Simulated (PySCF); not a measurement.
A side-by-side comparison of computed properties.

First species: CH₃NO.
Bonds: C1–N2, N2–O3 (double). Hydrogens: H4, H5, H6 on C1.

Second species: C4H5N3S.
InChI=1S/C4H5N3S/c1-8-4-2-3-5-7-6-4/h2-3H,1H3

Levels: CAM-B3LYP/def2-SVPD for dipole moment, HOMO energy, LUMO energy, HOMO–LUMO gap, static isotropic polarisability and electronic spatial extent ⟨r²⟩ about the centre of nuclear charge; TDDFT CAM-B3LYP/def2-SVPD for lowest singlet excitation; TDA CAM-B3LYP/def2-SVPD for lowest triplet excitation (Tamm–Dancoff); GFN2-xTB for rotational constant A and rotational constant C. Geometries: GFN2-xTB. Each species is one conformer at its optimised geometry, gas phase, non-relativistic unless stated. Electronic properties by PySCF.

Dipoles, sizes and rotational constants follow the conformer. The torsions of the flexible species, by atom-mapped SMILES:
- `[CH3:1][S:2][c:3]1[cH:4][cH:5][n:6][n:7][n:8]1`: C1–S2–C3–C4 180°

Values for the first species:

```
Dipole moment                                                     : 2.74 D
HOMO energy                                                       : -8.31 eV
LUMO energy                                                       : -1.15 eV
HOMO–LUMO gap                                                     : 7.16 eV
Lowest singlet excitation                                         : 1.72 eV
Lowest triplet excitation (Tamm–Dancoff)                          : 0.72 eV
Static isotropic polarisability                                   : 26.7 au
Electronic spatial extent ⟨r²⟩ about the centre of nuclear charge : 149 bohr²
Rotational constant A                                             : 65.949 GHz
Rotational constant C                                             : 10.329 GHz
```

Q: Estimate the same properties for the second species, and the change in each.

A: 
| property | first | second | second less first |
| --- | --- | --- | --- |
| dipole moment | 2.74 D | 3.77 D | +1.03 D |
| HOMO energy | -8.31 eV | -8.46 eV | -0.15 eV |
| LUMO energy | -1.15 eV | -0.74 eV | +0.41 eV |
| HOMO–LUMO gap | 7.16 eV | 7.72 eV | +0.56 eV |
| lowest singlet excitation | 1.72 eV | 3.57 eV | +1.85 eV |
| lowest triplet excitation (Tamm–Dancoff) | 0.72 eV | 2.62 eV | +1.90 eV |
| static isotropic polarisability | 26.7 au | 87.5 au | +60.8 au |
| electronic spatial extent ⟨r²⟩ about the centre of nuclear charge | 149 bohr² | 1107 bohr² | +958 bohr² |
| rotational constant A | 65.949 GHz | 4.499 GHz | -61.450 GHz |
| rotational constant C | 10.329 GHz | 1.003 GHz | -9.326 GHz |

On the first: The polarisability is 3.96 Å³ as a volume (1 au = 0.148185 Å³), or 1.11 au for each of the 24 electrons. The 8 singlets span 1.72 to 8.63 eV, and their oscillator strengths add up to 0.45.

On the second: The polarisability is 12.96 Å³ as a volume (1 au = 0.148185 Å³), or 1.33 au for each of the 66 electrons. The principal polarisabilities are 54.7, 86.0 and 121.7 au; their mean is the isotropic value.

Timing: of two timed runs behind this (TDDFT CAM-B3LYP/def2-SVPD; inputs of 6 to 13 atoms), the shorter took 2.9 s of wall time and the longer 34 s, on one thread (processor not recorded).
